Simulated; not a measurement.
Born–Oppenheimer molecular dynamics of AlH₄O₂ (7 atoms, charge 1, multiplicity 1). It starts from a relaxed structure.

All numbers below come from RKS PBE0/def2-SVP.

```
ensemble                      : NVE (velocity Verlet)
time step                     : 1 fs
steps asked                   : 250
starting velocities drawn for : 700 K
masses                        : H 10 u
seed                          : 861689
```

Frames 5 fs apart, positions in Å, forces in eV/Å.

Velocities at 20.0 fs (Å/ps):

```
O -1.98 -3.31 -0.55
Al 1.73 -4.80 -0.21
O -1.51 -3.26 -4.12
H 2.47 10.50 2.73
H -0.55 5.56 4.43
H -0.02 -1.98 1.00
H -0.99 9.41 -0.12
```

```xyz
7
Properties=species:S:1:pos:R:3:forces:R:3 time_fs=20.0 energy_less_start_eV=0.241 T=330
O -1.191 -1.056 -0.177 -0.29 -0.07 -0.47
Al -0.020 -0.068 -0.833 0.09 0.89 0.43
O 0.750 0.521 0.829 -1.30 -1.44 -2.93
H -2.028 -1.427 -0.502 0.50 0.05 0.23
H 0.587 0.949 -1.875 -0.14 -0.51 0.01
H 0.437 0.106 1.604 -0.62 -0.81 2.11
H 1.357 1.202 0.985 1.76 1.90 0.61
7
Properties=species:S:1:pos:R:3:forces:R:3 time_fs=25.0 energy_less_start_eV=0.209 T=379
O -1.196 -1.070 -0.182 1.91 0.85 0.23
Al -0.012 -0.088 -0.832 -0.11 0.87 0.21
O 0.738 0.499 0.793 0.77 0.67 0.54
H -2.019 -1.378 -0.489 -1.63 -0.84 -0.57
H 0.583 0.971 -1.853 -0.18 -0.62 0.01
H 0.431 0.089 1.627 0.10 0.18 -0.11
H 1.363 1.260 0.988 -0.86 -1.12 -0.31
7
Properties=species:S:1:pos:R:3:forces:R:3 time_fs=30.0 energy_less_start_eV=0.346 T=169
O -1.179 -1.074 -0.184 0.26 0.05 -0.09
Al -0.004 -0.100 -0.830 0.05 1.05 -0.16
O 0.736 0.486 0.764 1.20 1.19 2.97
H -2.041 -1.346 -0.487 -0.38 -0.37 -0.09
H 0.574 0.977 -1.830 -0.14 -0.57 -0.11
H 0.428 0.076 1.650 0.57 0.81 -1.76
H 1.351 1.295 0.985 -1.57 -2.15 -0.74
7
Properties=species:S:1:pos:R:3:forces:R:3 time_fs=35.0 energy_less_start_eV=0.245 T=323
O -1.158 -1.077 -0.188 -1.83 -0.68 -0.51
Al 0.005 -0.103 -0.828 0.23 1.09 -0.04
O 0.749 0.488 0.775 0.18 -0.02 1.63
H -2.072 -1.323 -0.487 1.43 0.12 0.49
H 0.562 0.970 -1.811 -0.01 -0.36 -0.32
H 0.437 0.081 1.635 0.41 0.56 -1.03
H 1.306 1.283 0.966 -0.41 -0.72 -0.23
7
Properties=species:S:1:pos:R:3:forces:R:3 time_fs=40.0 energy_less_start_eV=0.306 T=230
O -1.161 -1.089 -0.199 -0.72 -0.09 -0.42
Al 0.015 -0.097 -0.827 -0.31 0.43 0.61
O 0.765 0.488 0.806 -1.03 -1.99 -2.28
H -2.073 -1.299 -0.477 0.78 -0.09 0.23
H 0.549 0.955 -1.799 0.18 -0.02 -0.57
H 0.454 0.097 1.600 -0.54 -0.64 1.82
H 1.254 1.258 0.942 1.64 2.40 0.61
7
Properties=species:S:1:pos:R:3:forces:R:3 time_fs=45.0 energy_less_start_eV=0.291 T=253
O -1.172 -1.101 -0.216 1.81 0.76 0.01
Al 0.022 -0.087 -0.821 -0.98 -0.33 0.88
O 0.770 0.465 0.808 0.17 -0.32 -2.48
H -2.059 -1.277 -0.462 -1.29 -0.53 -0.40
H 0.542 0.939 -1.801 0.30 0.21 -0.72
H 0.460 0.100 1.605 -0.77 -0.88 2.35
H 1.234 1.281 0.931 0.76 1.09 0.37
7
Properties=species:S:1:pos:R:3:forces:R:3 time_fs=50.0 energy_less_start_eV=0.248 T=319
O -1.161 -1.104 -0.233 0.73 0.37 -0.05
Al 0.021 -0.079 -0.807 -0.85 -0.23 0.17
O 0.775 0.435 0.779 0.70 1.36 1.87
H -2.070 -1.267 -0.455 -0.55 -0.39 -0.19
H 0.541 0.927 -1.820 0.25 0.14 -0.60
H 0.450 0.085 1.657 0.37 0.35 -0.96
H 1.231 1.328 0.928 -0.65 -1.61 -0.22
7
Properties=species:S:1:pos:R:3:forces:R:3 time_fs=55.0 energy_less_start_eV=0.343 T=174
O -1.141 -1.102 -0.251 -1.86 -0.54 -0.12
Al 0.013 -0.072 -0.792 -0.04 0.53 -0.67
O 0.790 0.424 0.774 0.35 1.31 3.31
H -2.091 -1.266 -0.453 1.29 -0.07 0.22
H 0.545 0.918 -1.852 0.08 -0.12 -0.25
H 0.447 0.076 1.691 0.84 0.77 -2.23
H 1.216 1.341 0.921 -0.67 -1.87 -0.26
7
Properties=species:S:1:pos:R:3:forces:R:3 time_fs=60.0 energy_less_start_eV=0.180 T=422
O -1.144 -1.107 -0.271 -1.27 -0.40 0.09
Al 0.005 -0.062 -0.782 0.34 0.77 -0.66
O 0.810 0.431 0.814 -0.46 -0.56 0.66
H -2.087 -1.267 -0.446 0.69 -0.18 0.08
H 0.552 0.907 -1.891 -0.04 -0.31 0.12
H 0.463 0.085 1.676 0.39 0.36 -0.61
H 1.187 1.313 0.909 0.35 0.32 0.33
7
Properties=species:S:1:pos:R:3:forces:R:3 time_fs=65.0 energy_less_start_eV=0.332 T=191
O -1.164 -1.116 -0.289 1.61 0.56 0.30
Al -0.002 -0.044 -0.778 -0.01 0.27 -0.27
O 0.824 0.430 0.862 -0.07 -1.23 -3.62
H -2.070 -1.274 -0.438 -1.58 -0.56 -0.32
H 0.558 0.888 -1.927 -0.08 -0.35 0.34
H 0.486 0.100 1.652 -0.97 -0.90 2.89
H 1.166 1.294 0.904 1.10 2.21 0.68
7
Properties=species:S:1:pos:R:3:forces:R:3 time_fs=70.0 energy_less_start_eV=0.199 T=393
O -1.164 -1.119 -0.303 0.89 0.56 0.13
Al -0.008 -0.025 -0.777 -0.15 -0.05 -0.22
O 0.837 0.414 0.863 0.09 0.21 -1.98
H -2.084 -1.293 -0.436 -0.71 -0.38 -0.19
H 0.563 0.861 -1.956 -0.08 -0.27 0.38
H 0.491 0.097 1.686 -0.40 -0.37 1.37
H 1.168 1.319 0.914 0.37 0.30 0.51
7
Properties=species:S:1:pos:R:3:forces:R:3 time_fs=75.0 energy_less_start_eV=0.280 T=271
O -1.153 -1.113 -0.315 -1.55 -0.08 -0.07
Al -0.015 -0.006 -0.778 -0.08 -0.13 -0.34
O 0.850 0.401 0.836 -0.42 1.22 2.03
H -2.113 -1.320 -0.439 1.53 0.12 0.09
H 0.565 0.828 -1.976 -0.05 -0.13 0.28
H 0.486 0.087 1.749 0.84 0.60 -2.06
H 1.180 1.351 0.937 -0.27 -1.61 0.06
```

Of the whole run (250 fs, mean temperature of the second half 352 K): The conserved energy stayed within 0.55 meV per atom of its start (net change 0.19 meV per atom), so the integration is sound. The temperature averaged 0.50 of the 700 K drawn at the start: a run that starts near a minimum puts about half its kinetic energy into the potential. A run of 0.25 ps of so small a system gives no equilibrium averages. Limits of this set-up: the dipole of an ion depends on the origin.

Time of the run: 7.8 min on 1 CPU thread of a shared host.
